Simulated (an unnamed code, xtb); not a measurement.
Isomers of C3H6F2O in order of energy

7 gas-phase structures of C3H6F2O, from a drawn sample of its isomers (lower ones may exist). Each was relaxed with GFN2-xTB; where two conformers were screened, the lower at r2SCAN-D4/def2-SVP is listed:

A. `OCCC(F)F`, a singlet
B. `COCC(F)F`, a singlet
C. `COC(C)(F)F`, a singlet
D. `C[C@H](F)OCF`, a singlet
E. `CC(F)(F)CO`, a singlet
F. `C[C@H](O)C(F)F`, a singlet
G. `CO[C@H](F)CF`, a singlet

Problem. Which do you expect lowest at r2SCAN-D4/def2-SVP, and how would the others follow?

Solution. Calculated order at r2SCAN-D4/def2-SVP: C (0.0), E (4.7), F (8.5), D (10.7), A (11.8), B (23.1), G (23.9) kcal/mol. Less than 1 kcal/mol parts B and G, so the order within that pair means little.

Energies above the lowest of each column, in kcal/mol; the last columns are at B3LYP-D3(BJ)/def2-SVP geometries and were run for some of them only (a dash: not run or not comparable):

```tsv
structure	GFN2-xTB	HF/STO-3G	r2SCAN-D4/def2-SVP	B3LYP-D3(BJ)/def2-SVP	CCSD(T)/def2-SVP + ΔMP2/def2-TZVPP
C	0.0	0.0	0.0	0.0	0.0
E	9.6	12.1	4.7	4.0	1.1
F	11.2	14.8	8.5	7.4	4.1
D	6.5	8.9	10.7	9.2	7.1
A	13.7	16.0	11.8	10.2	6.2
B	17.2	15.7	23.1	–	–
G	14.7	18.1	23.9	–	–
```

Every level run on C puts it lowest or level with the lowest. CCSD(T)/def2-SVP + ΔMP2/def2-TZVPP orders those it was run on as C (0.0), E (1.1), F (4.1), A (6.2), D (7.1) kcal/mol. Less than 1 kcal/mol parts A and D, so the order within that pair means little. Some further structures that were screened fall inside this span and aren't listed. Flexible structures stand in one conformer each, not always the lowest. Frequencies (GFN2-xTB) were run for A, C, D, E, F alone. The ΔMP2 step shifts differences by up to 3.4 kcal/mol, which makes them less sure. ΔMP2 is the change of the MP2 energy from the smaller to the larger basis.

Over these structures GFN2-xTB departs from r2SCAN-D4/def2-SVP by 4.3 kcal/mol on average once a common shift is removed. The r2SCAN-D4/def2-SVP energy: about 1.9 s on a shared host (unnamed code).

Hardware used for the timed runs behind this: 2 threads of Intel Xeon at 2.7 GHz. The machines were shared, and the unnamed code was a development build.
